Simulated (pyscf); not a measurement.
This saddle point was located with ωB97X-D3(BJ)/def2-SVP in PySCF.

```
C
H 1 1.0927
H 1 1.0927 2 114.78
C 1 1.3928 2 120.98 3 159.76
H 4 1.0948 1 118.93 2 -2.13
H 4 1.0948 5 117.12 1 154.71
N 1 2.1510 2 89.96 3 -89.95
H 7 1.0184 1 113.15 2 -4.34
H 7 1.0184 8 108.12 2 -124.21
Al 7 1.8916 8 121.05 9 -146.16
H 10 1.5970 7 113.04 8 142.83
H 10 1.5970 11 121.98 7 140.12
```
Charge 0, spin multiplicity 1.

Surface: singlet, charge 0. Lowest wavenumbers (cm⁻¹): 437i, 73, 340, 399, 454.

Task: What reaction is this the transition state of?

Result: H₂N–AlH₂ + H₂C=CH₂ <-> H₂N–CH₂–CH₂–AlH₂, an addition of the Al–N bond across the C=C bond read from left to right: Al–N broken and C–N, Al–C formed. At CCSD(T)/def2-TZVPP + ΔMP2(QZVPP) it lies +53.5 kJ/mol from the left side and +91.9 kJ/mol from the right (each side as separated species at their lowest minima found). On the reactant side the descent ends in a bound adduct (not fully relaxed), 37.4 kJ/mol under the separated species and 71.8 kJ/mol under the saddle at ωB97X-D3(BJ)/def2-TZVP. What is counted as broken (Al–N) persists in the product as a longer, dative contact within the one molecule; opening that ring is a step of its own. At ωB97X-D3(BJ)/def2-TZVP the barrier from the zero used here is 34.4 kJ/mol. H₂N–CH₂–CH₂–AlH₂ is closed by a dative Al–N contact. H₂N–CH₂–CH₂–AlH₂ lies 149.8 kJ/mol over its isomer H₃C–Al(CH₃)–NH₂ (electronic energy, ωB97M-D3(BJ)/def2-TZVP). One saddle was located; it need not be the lowest between these sides. The CCSD(T) − MP2 part came from the unnamed code, without density fitting, on the same reference.
